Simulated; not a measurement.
CH4S3, SMILES `CSSS`. The species carries charge 0 and has multiplicity 1. The geometry is a stationary point of PBE0-D4/def2-TZVP. It is one conformer, not always the lowest.

```xyz
8

C     1.452    0.123   -0.024
S     0.110    0.866    0.921
S    -1.263   -0.627    1.004
S    -2.282   -0.641   -0.782
H     1.816   -0.780    0.465
H     2.251    0.867   -0.061
H     1.122   -0.097   -1.039
H    -3.207    0.291   -0.485
```

Task: What is the dipole moment at r2SCAN/def2-TZVPP? (Best estimate.)

Result: the program gave: 1.27 D, with components (0.95, 0.36, -0.76) D in this frame, pointing from negative to positive charge.

Task: And with PBE, B3LYP, ωB97M-V? (Estimate.)

Result: The calculation gave: PBE 1.21 D, B3LYP 1.19 D, ωB97M-V 1.17 D.

Task: Give the Mulliken charges with r2SCAN, B3LYP, ωB97M-V in def2-TZVPP. (Best estimate.)

Result: The calculation gave: 
| atom | r2SCAN | B3LYP | ωB97M-V |
| --- | --- | --- | --- |
| C1 | -0.15 | -0.27 | -0.35 |
| S2 | -0.05 | -0.04 | -0.02 |
| S3 | -0.06 | -0.05 | -0.04 |
| S4 | -0.11 | -0.12 | -0.13 |
| H5 | 0.09 | 0.12 | 0.14 |
| H6 | 0.08 | 0.12 | 0.13 |
| H7 | 0.09 | 0.13 | 0.14 |
| H8 | 0.11 | 0.11 | 0.12 |

B3LYP here is the variant with VWN-RPA as its local correlation; programs differ in this.

Wall times of runs on this molecule (8 atoms): PBE0-D4/def2-TZVPP single point, 4.5 s; B97M-V/def2-TZVPP single point, 12 s; wB97M-V/def2-TZVPP single point, 15 s; PBE0-D4/def2-TZVP relaxation, 34 s; PBE0-D4/def2-TZVP vibrational analysis, 2.3 min. They ran on 2 threads of Arm Neoverse V1. The hosts were shared, so the times are rough. The program was a development build.
